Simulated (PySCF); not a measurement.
**C3H8S (ethyl methyl sulfide): levels of theory compared**

Wanted: a comparison of 4 runs (HF/STO-3G, HF/3-21G, HF/6-31G*, SVWN5/pcseg-1) of C3H8S (ethyl methyl sulfide). The job is set up through a Python script.

Program for the calculation: PySCF 2.14.0.

### 1 The molecule

C3H8S: 12 atoms, total charge 0, spin state singlet. As SMILES, `CCSC`. The shape is that of a PBE0-D4/def2-TZVP optimisation. This is one conformer, not always the lowest.

Bond lengths: C1–C2 1.516 Å, C2–S3 1.805 Å, S3–C4 1.796 Å, C1–H5 1.092 Å, C1–H6 1.094 Å, C1–H7 1.091 Å, C2–H8 1.094 Å, C2–H9 1.093 Å, C4–H10 1.092 Å, C4–H11 1.091 Å, C4–H12 1.090 Å. Some angles: C1–C2–S3 114.9°, C2–S3–C4 100.7°, C1–C2–H8 111.2°, C1–C2–H9 110.6°, S3–C2–H8 108.5°, S3–C2–H9 104.3°, C2–C1–H5 111.5°, C2–C1–H6 110.5°, C2–C1–H7 110.8°, S3–C4–H10 111.0°.

### 2 Energy and forces at HF/STO-3G (run 1)

The input, job.py:

```python
# CCSC
from pyscf import gto

mol = gto.Mole()
mol.atom = '''
C     -1.353989     2.528718     0.367665
C     -0.824450     0.170888     1.905657
S      2.251401    -1.212184     1.396016
C      1.907319    -2.355733    -1.781747
H     -1.344502     2.130742    -1.657006
H     -3.213441     3.298933     0.839360
H      0.065233     3.979083     0.737371
H     -2.259905    -1.279382     1.571345
H     -0.863491     0.597758     3.926114
H      0.319855    -3.666314    -1.928106
H      1.674335    -0.821804    -3.138646
H      3.641635    -3.370704    -2.238022
'''
mol.max_memory = 1860
mol.basis = 'sto-3g'
mol.charge = 0
mol.spin = 0
mol.verbose = 3
mol.unit = 'bohr'
mol.build()

mf = mol.RHF()
mf.conv_tol = 1e-10
mf.kernel()
if not mf.converged:
    mf = mf.newton().run(mf.mo_coeff, mf.mo_occ)

e_tot = mf.e_tot
print('E(%s) = %.9f' % ('HF', e_tot))
grad = mf.nuc_grad_method().kernel()
dip = mf.dip_moment()
pop, q = mf.mulliken_pop()
```

Run with:

```
$ OMP_NUM_THREADS=1 python job.py
```

Log:

```text
converged SCF energy = -510.060223344077
E(HF) = -510.060223344
--------------- RHF gradients ---------------
         x                y                z
0 C     0.0088505295    -0.0202299092     0.0124760674
1 C    -0.0074873640     0.0261399301    -0.0138465937
2 S    -0.0051439911    -0.0012406244    -0.0015752337
3 C    -0.0009556830     0.0008704559    -0.0040515921
4 H    -0.0000860923    -0.0007839880    -0.0055886026
5 H    -0.0059849101     0.0014331809     0.0010107958
6 H     0.0039024668     0.0029177984     0.0006844875
7 H     0.0006746180    -0.0070468169     0.0002475320
8 H     0.0037838559    -0.0023280754     0.0052571997
9 H    -0.0037124199    -0.0037221833     0.0039849252
10 H     0.0008645389     0.0055811510    -0.0005988575
11 H     0.0052944514    -0.0015909190     0.0019998718
----------------------------------------------
Dipole moment(X, Y, Z, Debye): -0.74584,  0.08906, -0.52382
 ** Mulliken pop  **
pop of  0 C 1s            1.99201
pop of  0 C 2s            1.18191
pop of  0 C 2px           1.01762
pop of  0 C 2py           0.98121
pop of  0 C 2pz           1.00383
pop of  1 C 1s            1.99232
pop of  1 C 2s            1.21973
pop of  1 C 2px           0.98212
pop of  1 C 2py           0.98146
pop of  1 C 2pz           1.01068
pop of  2 S 1s            1.99991
pop of  2 S 2s            1.99641
pop of  2 S 3s            1.84130
pop of  2 S 2px           1.98388
pop of  2 S 2py           1.99408
pop of  2 S 2pz           1.98218
pop of  2 S 3px           1.21704
pop of  2 S 3py           1.70882
pop of  2 S 3pz           1.12825
pop of  3 C 1s            1.99234
pop of  3 C 2s            1.23028
pop of  3 C 2px           1.02929
pop of  3 C 2py           1.02242
pop of  3 C 2pz           0.99674
pop of  4 H 1s            0.94282
pop of  5 H 1s            0.94045
pop of  6 H 1s            0.93849
pop of  7 H 1s            0.94395
pop of  8 H 1s            0.93750
pop of  9 H 1s            0.93971
pop of  10 H 1s           0.93894
pop of  11 H 1s           0.93230
 ** Mulliken atomic charges  **
charge of    0C =     -0.17658
charge of    1C =     -0.18631
charge of    2S =      0.14813
charge of    3C =     -0.27108
charge of    4H =      0.05718
charge of    5H =      0.05955
charge of    6H =      0.06151
charge of    7H =      0.05605
charge of    8H =      0.06250
charge of    9H =      0.06029
charge of   10H =      0.06106
charge of   11H =      0.06770
```

Run time: 4.5 s. Hardware: 1 thread of Intel Xeon at 2.50GHz (Skylake/Cascade Lake), shared host; peak memory 0.12 GiB.

### 3 Energy and gradient at HF/3-21G (run 2)

The input, input.py:

```python
from pyscf import gto

mol = gto.Mole()
mol.atom = '''
C     -0.716500     1.338140     0.194560
C     -0.436280     0.090430     1.008430
S      1.191390    -0.641460     0.738740
C      1.009310    -1.246600    -0.942860
H     -0.711480     1.127540    -0.876850
H     -1.700480     1.745720     0.444170
H      0.034520     2.105640     0.390200
H     -1.195890    -0.677020     0.831520
H     -0.456940     0.316320     2.077610
H      0.169260    -1.940130    -1.020310
H      0.886020    -0.434880    -1.660900
H      1.927070    -1.783700    -1.184310
'''
mol.verbose = 3
mol.charge = 0
mol.basis = '3-21g'
mol.spin = 0
mol.max_memory = 1860
mol.build()

mf = mol.RHF()
mf.conv_tol = 1e-10
mf.kernel()
if not mf.converged:
    mf = mf.newton().run(mf.mo_coeff, mf.mo_occ)

etot = mf.e_tot
print(f'total energy: {etot:.8f} hartree')
grad = mf.nuc_grad_method().kernel()
dip = mf.dip_moment()
pop, q = mf.mulliken_pop()
```

Run with:

```
$ OMP_NUM_THREADS=1 python input.py
```

Log:

```text
converged SCF energy = -513.163198515894
total energy: -513.16319852 hartree
[... 8 lines left out ...]
Dipole moment(X, Y, Z, Debye): -1.59364,  0.24367, -1.16111
[... 69 lines left out ...]
charge of   11H =      0.24808
```

Run time: 5.1 s. Hardware: 1 thread of Intel Xeon at 2.50GHz (Skylake/Cascade Lake), shared host; peak memory 0.13 GiB.

Run 3 isn't shown in full; the table further down has it.

### 4 Energy and forces at SVWN5/pcseg-1 (run 4)

The input, input.py:

```python
from pyscf import gto, dft

mol = gto.M(
    atom='''
C     -0.716500     1.338140     0.194560
C     -0.436280     0.090430     1.008430
S      1.191390    -0.641460     0.738740
C      1.009310    -1.246600    -0.942860
H     -0.711480     1.127540    -0.876850
H     -1.700480     1.745720     0.444170
H      0.034520     2.105640     0.390200
H     -1.195890    -0.677020     0.831520
H     -0.456940     0.316320     2.077610
H      0.169260    -1.940130    -1.020310
H      0.886020    -0.434880    -1.660900
H      1.927070    -1.783700    -1.184310
''',
    basis='pcseg-1',
    charge=0,
    max_memory=1860,
    verbose=3,
)

mf = dft.RKS(mol)
mf.xc = 'svwn'
mf.conv_tol = 1e-10
mf.grids.level = 5
mf.kernel()
if not mf.converged:
    mf = mf.newton().run(mf.mo_coeff, mf.mo_occ)

etot = mf.e_tot
print('Final energy', etot)
grad = mf.nuc_grad_method().kernel()
mf.analyze()
```

Run with:

```
$ OMP_NUM_THREADS=1 python input.py
```

Log:

```text
converged SCF energy = -514.775679477715
[... 13 lines left out ...]
MO #4   energy= -9.76805914609771  occ= 2
[... 11 lines left out ...]
MO #16  energy= -0.365463810784874 occ= 2
[... 11 lines left out ...]
MO #28  energy= 0.0913583194784047 occ= 0
[... 11 lines left out ...]
MO #40  energy= 0.391121588464676  occ= 0
[... 11 lines left out ...]
MO #52  energy= 0.639872069633284  occ= 0
[... 11 lines left out ...]
MO #64  energy= 1.33979015178468   occ= 0
[... 11 lines left out ...]
MO #76  energy= 1.8978270819502    occ= 0
[... 11 lines left out ...]
MO #88  energy= 2.55148785570126   occ= 0
[... 11 lines left out ...]
MO #100 energy= 3.23673075402388   occ= 0
[... 13 lines left out ...]
Dipole moment(X, Y, Z, Debye): -1.37389,  0.15645, -1.04138
```

Run time: 60 s. Hardware: 1 thread of Intel Xeon at 2.50GHz (Skylake/Cascade Lake), shared host; peak memory 0.56 GiB.

### 5 Overview of the runs

```tsv
run	level	integration grid	energy (Eh)	dipole moment (D)	HOMO energy (eV)	LUMO energy (eV)	wall time
1	HF/STO-3G	–	-510.060223	0.92	-6.60	12.60	4.5 s
2	HF/3-21G	–	-513.163199	1.99	-9.15	6.02	5.1 s
3	HF/6-31G* (spherical functions)	–	-515.766958	1.80	-9.04	5.43	19 s
4	SVWN5/pcseg-1	5	-514.775679	1.73	-5.12	0.11	60 s
```

### 6 Outcome

```
                       quantity          value
            run 4: total energy  -514.77568 Eh
           run 4: dipole moment         1.73 D
             run 4: HOMO energy       -5.12 eV
             run 4: LUMO energy        0.11 eV
           run 4: HOMO–LUMO gap        5.24 eV
run 4: largest force on an atom     0.782 eV/Å
```

In words: The dipole moment (its size) runs from 0.92 D (HF/STO-3G) to 1.99 D (HF/3-21G). The HOMO–LUMO gap runs from 5.24 eV (SVWN5/pcseg-1) to 19.20 eV (HF/STO-3G). The two ends differ in method and basis. In run 1 the basis is minimal, so the values are rough. All runs together took 89 s, the longest 60 s.
